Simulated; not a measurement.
CH₂ClNO (`N=C(O)Cl`). Total charge 0; spin multiplicity 1.

```xyz
6

N     0.3860   -0.7872   -0.6408
C    -0.0639    0.0371    0.1846
O    -0.2965    1.3146   -0.1008
Cl   -0.4773   -0.2796    1.8416
H     0.5011   -1.7158   -0.2551
H    -0.0494    1.4309   -1.0295
```

(1) List the harmonic frequencies (cm⁻¹, unscaled) at PBE0-D4/def2-TZVP. (An estimate is asked.)

(2) Is this a minimum?

(3) Give the ideal-gas thermochemistry at 298.15 K and 1 bar (rigid rotor, harmonic oscillator; point group Cs, symmetry number 1).

Answers

(1) The program gave: 404, 481, 516, 666, 704, 815, 1073, 1217, 1371, 1769, 3597, 3783.

(2) Yes, all 12 modes are real.

(3) Zero-point energy 98.1 kJ/mol; H(298) − E = 110.9 kJ/mol; entropy 280.9 J/(mol·K), of which translation 163.4, rotation 103.9, vibration 13.6; G(298) − E = 27.2 kJ/mol.

Wall-clock times of runs on this molecule (6 atoms): PBE0-D4/def2-TZVP relaxation, 20 s; PBE0-D4/def2-TZVP vibrational analysis, 58 s. They ran on 2 threads of Arm Neoverse V1. The hosts were shared with other jobs. The program was a development build.
